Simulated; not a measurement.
Seven cases of atomisation energy of first-row species (electronic energies, kcal/mol); geometries: B3LYP-D3(BJ)/def2-TZVP. The cases were drawn at random from those of this class that have a high level and all functionals, leaving out states under which another spin lies or may lie. Left out are anions, K, Ca, elements past Kr, ionisation of Li, Na and Mg, pi-pi* triplets of linear molecules and other triplets made from a closed-shell parent. Runs that doubt their state, and full CI more than 15 mEh from coupled cluster, are set aside; a case stays where another high level and all functionals remain. AFQMC serves as high level only in triple zeta or larger, with a steady walk, a bar under 0.8 kcal/mol and agreement with other high levels or trials where they ran; where none ran, an unstable determinant or (outside 3d species) a high T1 diagnostic also bars it, so strongly correlated cases are thinned. No case was kept or dropped by the size of a functional's miss. High levels with a bar over 0.5 kcal/mol are left out too, and the seventh case lies inside the range of the six. Affinities count positive where energy is released, gaps as the second state minus the first. r2SCAN is by the program in def2-TZVPD. High levels: P = CCSD(T)/CBS(cc-pVQZ,cc-pV5Z) + [CCSDT(Q) - CCSD(T)]/cc-pVDZ + core + X2C; Q = CCSD(T)/CBS(cc-pVQZ,cc-pV5Z) + [CCSDT(Q) - CCSD(T)]/cc-pVTZ + core + X2C; R = CCSD(T)/CBS(cc-pVTZ,cc-pVQZ) + [CCSDT(Q) - CCSD(T)]/cc-pVDZ + core + X2C. UHF or UKS for unpaired electrons; spin-orbit terms are left out. CBS(X,Y): correlation extrapolated as X^-3, Hartree-Fock from the larger set (Q,5: extrapolated as (X+1)exp(-9√X)). A bracket is a step between two methods taken in the basis named. Functionals run without relativity, which enters their misses. 'core' is core correlation in cc-pwCVTZ, 'X2C' scalar relativity in cc-pVTZ-DK, both at CCSD(T). For partners of very few electrons the exact lower level stands in for a higher one. The UHF reference of C2H2B ([BH]C#C, doublet) is spin-contaminated (<S^2> up to 0.18 over the pure value in the sets run).

```
case                                         r2SCAN  level  high level
-------------------------------------------  ------  -----  ----------
NF3 (SMILES FN(F)F)                           213.6      P       207.3
CH2O2 (SMILES C(O)=O)                         502.4      P       502.3
C3H6O (SMILES CCC=O)                          972.4      R       973.8
C2H6N (SMILES C([CH2])N, doublet)             770.4      R       769.9
C3H2O3 (1,3-dioxol-2-one, SMILES O=c1occo1)   923.6      R       916.1
C2H2B (SMILES [BH]C#C, doublet)               490.0      Q       479.6
C2H5N (SMILES C1CN1)                          718.7      P    withheld
```

Fit a straight line from r2SCAN to the high level over the first six rows by least squares, predict the seventh, and compare with the calculation.

Means: r2SCAN 645.40, high level 641.50. Sxx = 430999, Sxy = 433658, slope 1.0062, intercept -7.90 kcal/mol; residual standard deviation 5.0 kcal/mol. Seventh row: 1.0062·(718.7) -7.90 = 715.3 kcal/mol. The calculation gave 720.6 kcal/mol: the line differs from it by -5.3, r2SCAN itself by -1.9.
